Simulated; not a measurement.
Input file:

```yaml
crystal:
  periodic: [false, false, false]
  atoms:
    - {symbol: Al, position_ang: [0.000000, -0.104664, 0.617425]}
    - {symbol: N, position_ang: [0.000000, 0.107524, -1.289743]}
    - {symbol: H, position_ang: [0.000000, 1.307572, 1.394905]}
basis:
  gaussian: {orbitals: 6-31G}
magnetization: {spin_polarized: false, initial_magnetization: 1}
hamiltonian: {pseudopotentials: {relativity: none}}
correlation: {method: fic_nevpt4_sd, electrons: all, active_space: {window: {electrons: 3, orbitals: 2}}}
scf: {lower_state_search: off}
```

```sh
$ dft run in.yaml --threads 1 --pin off --events-out ev --progress --plain --max-ram 2393MiB
```

Log:

```
these checks for a lower state are left out or cut short: stability, starts, cluster_reference, orbital_swaps, neighbouring_geometries, increment
302 factors; integrals over basis functions are off by at most 1.5e-4 eV
mean field evaluation 1: about -8069.6220 eV, gradient 3.2e1 eV
mean field evaluation 2: about -8069.6471 eV, gradient 3.3e1 eV
mean field evaluation 4: about -8073.3747 eV, gradient 7.5e0 eV
mean field evaluation 8: about -8074.0519 eV, gradient 1.3e0 eV
mean field evaluation 16: about -8074.1976 eV, gradient 1.8e-5 eV
mean field -8074.19757662 eV, -296.7212880532 hartree, gradient 1.2e-6 eV, S^2 0.750000; 0 other end points of the search recorded, 0 dependent functions left out
reference -8074.19757662 eV, -296.7212880532 hartree; 11, 10 occupied and 13, 14 virtual orbitals, 302 factors
state -8074.19757662 eV, -296.7212880532 hartree
state -8074.19757662 eV, -296.7212880532 hartree; corrected -8077.79022957 eV, -296.8533156140 hartree
WARN: 1 active orbitals are nearly empty or full. The corrections depend on them more than the energy does, and are more stable in an active space without them
Total energy: -8077.79022957 eV, -296.8533156140 hartree
Checks for a lower state left out: stability, starts, cluster_reference, orbital_swaps, neighbouring_geometries, increment
```

Natural occupations: 2.0000 1.0000.

Ran on 1 thread of Arm Neoverse V2, shared host: 0.3 s wall, 0.07 GiB peak host memory.
